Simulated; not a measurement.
in.yaml

```yaml
crystal:
  periodic: [false, false, false]
  atoms:
    - {symbol: Si, position_ang: [0.000000, 0.000000, 0.000000]}
    - {symbol: O, position_ang: [0.000000, 0.000000, 1.723500]}
basis:
  gaussian: {orbitals: cc-pVDZ}
magnetization: {spin_polarized: true, initial_magnetization: 0}
correlation: {method: bccd_t, electrons: outside_noble_gas}
```

```sh
$ dft run in.yaml --threads 1 --pin off --events-out ev --progress --plain --max-ram 2393MiB
```

(1) Roughly how long does this take on 1 thread of Arm Neoverse V2, shared host, and how much host memory?

```
314 factors; integrals over basis functions are off by at most 6.1e-4 eV
mean field evaluation 1: about -9891.9818 eV, gradient 3.5e1 eV
mean field evaluation 2: about -9891.9979 eV, gradient 3.5e1 eV
mean field evaluation 4: about -9898.0234 eV, gradient 2.3e0 eV
mean field evaluation 8: about -9898.0912 eV, gradient 1.8e-1 eV
mean field evaluation 16: about -9898.1136 eV, gradient 1.2e0 eV
mean field evaluation 32: about -9898.2723 eV, gradient 1.4e-6 eV
mean field evaluation 64: about -9898.0853 eV, gradient 6.4e-1 eV
mean field evaluation 96: about -9896.6116 eV, gradient 2.9e-6 eV
mean field evaluation 128: about -9898.2596 eV, gradient 4.5e-1 eV
mean field evaluation 160: about -9889.0264 eV, gradient 2.1e1 eV
...
cycle  10  -7.79852168 eV  change    1.3e-3 eV  update   1.2e-3
cycle  11  -7.79716747 eV  change    1.4e-3 eV  update   7.3e-4
cycle  12  -7.79858598 eV  change   -1.4e-3 eV  update   4.3e-4
cycle  13  -7.79790418 eV  change    6.8e-4 eV  update   2.6e-4
cycle  14  -7.79800636 eV  change   -1.0e-4 eV  update   1.3e-4
cycle  15  -7.79809844 eV  change   -9.2e-5 eV  update   5.4e-5
cycle  16  -7.79811165 eV  change   -1.3e-5 eV  update   2.7e-5
cycle  17  -7.79811731 eV  change   -5.7e-6 eV  update   1.8e-5
cycle  18  -7.79812061 eV  change   -3.3e-6 eV  update   1.2e-5
cycle  19  -7.79812387 eV  change   -3.3e-6 eV  update   6.2e-6
perturbative correction -0.59976348 eV, -0.0220409013 hartree
Total energy: -9906.67022974 eV, -364.0634159608 hartree
```

Results:

(1) 2.4 s wall and 0.09 GiB.
